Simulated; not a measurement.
Diamond-structure Ge was calculated with Hartree–Fock (PAW).

Run with plane-wave cutoff 460 eV, 8×8×8 k mesh, Fermi–Dirac smearing 0.01 eV, scalar-relativistic PAW data made under PBE.

Response to compression and expansion:

```
V (Å³/atom)  P (GPa)  direct gap at Γ (eV)
-----------  -------  --------------------
22.527          4.17                 6.779
22.974          2.27                 6.497
23.713         -0.49                 6.039
24.306         -2.39                 5.680
24.899         -4.06                 5.328
```

At the equilibrium volume the fundamental gap (5.70 eV on the SCF mesh) lies elsewhere than Γ–Γ. At the largest volume in the table, the direct gap at Γ is itself the smallest gap on the mesh.

Spin–orbit coupling is not included.
